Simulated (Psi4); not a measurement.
**SVWN5/cc-pVDZ run of C3H8O (1-propanol)**

What is the energy change on altering one bond length of C3H8O (1-propanol) at SVWN5/cc-pVDZ? 

The results are computed with Psi4 1.11.

2 further runs of the same task are left out: 2 set aside as unsound or not needed.

## 1. The structure to begin with

The species is C3H8O (12 atoms), meant as a singlet with charge 0. SMILES: `CCCO`. The coordinates come from a PBE0-D4/def2-TZVP relaxation. This is one conformer, not always the lowest.

Bond lengths: C1–C2 1.519 Å, C2–C3 1.516 Å, C3–O4 1.412 Å, C1–H5 1.094 Å, C1–H6 1.092 Å, C1–H7 1.093 Å, C2–H8 1.097 Å, C2–H9 1.094 Å, C3–H10 1.101 Å, C3–H11 1.094 Å, O4–H12 0.961 Å. Some angles: C1–C2–C3 112.3°, C2–C3–O4 113.3°, C1–C2–H8 109.7°, C1–C2–H9 110.5°, C3–C2–H8 109.0°, C3–C2–H9 108.6°, C2–C1–H5 111.3°, C2–C1–H6 111.4°, C2–C1–H7 111.1°, C2–C3–H10 109.8°.

## 2. Energy and forces at SVWN5/cc-pVDZ

Input file job.inp:

```
memory 1.6 GB

molecule molecule1 {
  0 1
  C
  C 1 1.518951
  C 2 1.515906 1 112.31324
  O 3 1.411653 2 113.30997 1 177.53098
  H 1 1.093533 2 111.33851 3 59.44255
  H 1 1.0916 5 107.62485 2 -122.37534
  H 1 1.09347 6 107.61343 5 115.63152
  H 2 1.097436 3 108.99142 4 -60.67967
  H 2 1.094462 8 106.55232 3 -116.9784
  H 3 1.100563 4 110.9693 2 -124.00412
  H 3 1.093698 10 106.93314 4 114.80115
  H 4 0.960612 3 108.21045 11 179.75885
  symmetry c1
}

set basis cc-pVDZ
set puream true
set e_convergence 1e-09
set d_convergence 1e-08
set scf_type pk
set dft_radial_points 99
set dft_spherical_points 590

e_tot, wfn = gradient('scf', dft_functional={"name": "SVWN5", "x_functionals": {"LDA_X": {}}, "c_functionals": {"LDA_C_VWN": {}}}, return_wfn=True)
oeprop(wfn, 'QUADRUPOLE', 'MULLIKEN_CHARGES', 'MAYER_INDICES')
```

Run with:

```sh
$ psi4 -n 1 job.inp job.out
```

job.out:

```text
[...]
  Running in c1 symmetry.
[...]
  Nuclear repulsion =  130.787053446471106
[...]
  Multiplicity = 1
[...]
  Nalpha       = 17
  Nbeta        = 17
[...]
    Number of basis functions: 96
[...]
   @RKS iter   1:  -192.09853697986398    1.17468e-01   1.08235e-02 ADIIS/DIIS
[...]
   @RKS iter  12:  -192.66816525781670   -3.49587e-12   6.57230e-09 DIIS
[...]
    Orbital Energies [Eh]
    ---------------------
    Doubly Occupied:
       1A    -18.593616     2A     -9.812788     3A     -9.774691
       4A     -9.771301     5A     -0.920769     6A     -0.704453
       7A     -0.602176     8A     -0.534279     9A     -0.452951
      10A     -0.415798    11A     -0.375912    12A     -0.364727
      13A     -0.338930    14A     -0.309896    15A     -0.294194
      16A     -0.266809    17A     -0.212378
[...]
  @RKS Final Energy:  -192.66816525781670
   => Energetics <=
    Nuclear Repulsion Energy =            130.7870534464711056
    One-Electron Energy =                -521.5226815956090149
    Two-Electron Energy =                 224.2313828244241449
    DFT Exchange-Correlation Energy =     -26.1639199331029140
    Empirical Dispersion Energy =           0.0000000000000000
    VV10 Nonlocal Energy =                  0.0000000000000000
    Total Energy =                       -192.6681652578166961
[...]
  -Total Gradient:
     Atom            X                  Y                   Z
    ------   -----------------  -----------------  -----------------
       1        0.000284081437    -0.000784997988    -0.015757814591
       2       -0.000504938925     0.013917876207     0.011028598581
       3        0.002786964600    -0.015281060849    -0.015580937008
       4       -0.016578282428     0.008539584215     0.008556616140
       5        0.009798140310     0.006073789717     0.004546272584
       6        0.000077049242    -0.011083561183     0.004822931313
       7       -0.009895992473     0.005835062127     0.004443305075
       8        0.009868037515    -0.005649099864    -0.004598972006
       9       -0.009720538133    -0.005636763424    -0.005183752922
      10        0.010344009726     0.006490522297     0.006909545449
      11       -0.010492157265     0.006368354735     0.004503061562
      12        0.014034117763    -0.008789334385    -0.003692249137
[...]
 Multipole Moments:
 ------------------------------------------------------------------------------------
     Multipole            Electronic (a.u.)      Nuclear  (a.u.)        Total (a.u.)
 ------------------------------------------------------------------------------------
 L = 1.  Multiply by 2.5417464519 to convert [e a0] to [Debye]
 Dipole X            :          0.2598227           -0.6820214           -0.4221987
 Dipole Y            :         -1.5541158            1.8740003            0.3198845
 Dipole Z            :          4.0808018           -4.3526724           -0.2718706
 Magnitude           :                                                    0.5953919
 L = 2.  Multiply by 1.3450342976 to convert [e a0^2] to [Debye ang]
 Quadrupole XX       :        -37.3807621           18.5052066          -18.8755555
 Quadrupole XY       :          0.6449960           -0.5941663            0.0508296
[...]
  Mulliken Charges: (a.u.)
   Center  Symbol    Alpha    Beta     Spin     Total
       1     C     3.07850  3.07850  0.00000 -0.15701
       2     C     3.07706  3.07706  0.00000 -0.15412
       3     C     2.98958  2.98958  0.00000  0.02084
       4     O     4.11924  4.11924  0.00000 -0.23847
       5     H     0.46985  0.46985  0.00000  0.06030
       6     H     0.46935  0.46935  0.00000  0.06131
       7     H     0.46794  0.46794  0.00000  0.06412
       8     H     0.47899  0.47899  0.00000  0.04203
       9     H     0.47088  0.47088  0.00000  0.05824
      10     H     0.48299  0.48299  0.00000  0.03403
      11     H     0.47008  0.47008  0.00000  0.05983
[...]
```

It took 34 s on 1 thread of Intel Xeon Platinum 8259CL at 2.50GHz (Skylake/Cascade Lake), shared host; peak memory 0.86 GiB.

## 3. The distorted shape: the energy at SVWN5/cc-pVDZ

Input file job.py:

```python
import psi4

psi4.set_memory('1600 MB')
psi4.set_num_threads(1)
psi4.core.set_output_file('c3h8o.out', False)

mol = psi4.geometry("""
0 1
C     -0.95344431     3.10126545    -1.13568761
C      0.57194262     1.16354028     0.33319651
C      2.39363860    -0.28172226    -1.33977803
O      3.90655334    -2.02102619     0.00268341
H     -2.06271354     2.20723602    -2.63253967
H     -2.26434732     4.11585940     0.09206746
H      0.27979096     4.50022970    -2.02555964
H     -0.70891375    -0.18137780     1.25594978
H      1.64927548     2.08100231     1.84157590
H      1.34559649    -1.22960888    -2.86573187
H      3.71380127     1.02899178    -2.24023253
H      1.93130010    -4.15512980     1.49288364
units bohr
symmetry c1
no_reorient
no_com
""")

options = {'basis': 'cc-pVDZ', 'reference': 'rks', 'puream': True, 'e_convergence': 1e-09, 'd_convergence': 1e-08, 'scf_type': 'pk', 'dft_radial_points': 99, 'dft_spherical_points': 590}
psi4.set_options(options)

E, wfn = psi4.energy('scf', dft_functional={"name": "SVWN5", "x_functionals": {"LDA_X": {}}, "c_functionals": {"LDA_C_VWN": {}}}, molecule=mol, return_wfn=True)
psi4.oeprop(wfn, 'MAYER_INDICES', 'LOWDIN_CHARGES', 'WIBERG_LOWDIN_INDICES', title='SCF')
print(f'scf energy: {E:.10f} Eh')
```

Run with:

```sh
$ python job.py
```

c3h8o.out:

```text
[...]
  Running in c1 symmetry.
[...]
  Nuclear repulsion =  128.104952446977819
[...]
  Multiplicity = 1
[...]
  Nalpha       = 17
  Nbeta        = 17
[...]
    Number of basis functions: 96
[...]
   @RKS iter   1:  -191.82252808479765    1.53148e-01   1.15146e-02 ADIIS/DIIS
[...]
   @RKS iter  14:  -192.54544427518459   -1.25340e-11   4.07627e-09 DIIS
[...]
    Orbital Energies [Eh]
    ---------------------
    Doubly Occupied:
       1A    -18.624830     2A     -9.817276     3A     -9.777143
       4A     -9.772840     5A     -0.878176     6A     -0.702364
       7A     -0.588924     8A     -0.525294     9A     -0.433044
      10A     -0.392051    11A     -0.374164    12A     -0.363745
      13A     -0.330689    14A     -0.311242    15A     -0.294022
      16A     -0.261670    17A     -0.201944
[...]
  @RKS Final Energy:  -192.54544427518459
   => Energetics <=
    Nuclear Repulsion Energy =            128.1049524469778191
    One-Electron Energy =                -516.2415010578999954
    Two-Electron Energy =                 221.5559820210906992
    DFT Exchange-Correlation Energy =     -25.9648776853530876
    Empirical Dispersion Energy =           0.0000000000000000
    VV10 Nonlocal Energy =                  0.0000000000000000
    Total Energy =                       -192.5454442751845932
[...]
 Multipole Moments:
 ------------------------------------------------------------------------------------
     Multipole            Electronic (a.u.)      Nuclear  (a.u.)        Total (a.u.)
 ------------------------------------------------------------------------------------
 L = 1.  Multiply by 2.5417464519 to convert [e a0] to [Debye]
 Dipole X            :        -47.8234143           47.2090379           -0.6143764
 Dipole Y            :        -15.9417697           16.0974940            0.1557243
 Dipole Z            :         17.8588315          -17.9137344           -0.0549029
 Magnitude           :                                                    0.6361782
[...]
```

On the terminal:

```text
scf energy: -192.5454442752 Eh
```

It took 24 s on 1 thread of Intel Xeon Platinum 8259CL at 2.50GHz (Skylake/Cascade Lake), shared host; peak memory 0.86 GiB.

## 4. Outcome

Level: SVWN5/cc-pVDZ.

| quantity | value |
| --- | --- |
| first shape: total energy | -192.66817 Eh |
| first shape: dipole moment | 1.51 D |
| first shape: HOMO energy | -5.78 eV |
| first shape: LUMO energy | 0.80 eV |
| first shape: HOMO–LUMO gap | 6.58 eV |
| first shape: largest force on an atom | 1.131 eV/Å |
| distorted shape: total energy | -192.54544 Eh |
| distorted shape: dipole moment | 1.62 D |
| distorted shape: HOMO energy | -5.50 eV |
| distorted shape: LUMO energy | -3.94 eV |
| distorted shape: HOMO–LUMO gap | 1.55 eV |
| energy change with the O4–H12 bond stretched from 0.961 to 1.729 Å | 3.339 eV |

What this shows: One bond (distorted shape) is far stretched, which a spin-restricted single reference describes badly; a broken-symmetry solution may lie lower. With the O4–H12 bond stretched from 0.961 to 1.729 Å the energy rises by 3.34 eV (322 kJ/mol). The first shape isn't relaxed at this level, so the change isn't measured from a minimum. A restricted reference can't describe the breaking bond well at this length. The largest force (first shape) is 1.13 eV/Å: the shape isn't a stationary point for this species at this level.
